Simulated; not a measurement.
## Litharge PbO

Computed with PBE-D3(BJ) (plane waves, PAW).

Cell: relaxed at this level. A distance in the relaxed structure lies near a switch of the D3(BJ) dispersion term, which can shift the cell.

| Property | Value |
|---|---|
| interlayer binding energy | 24.3 meV/Å² |
| layer repeat distance | 4.994 Å |
| gap between the layers | 2.620 Å |

Spin–orbit coupling is not included.

Computed values are for the static lattice.
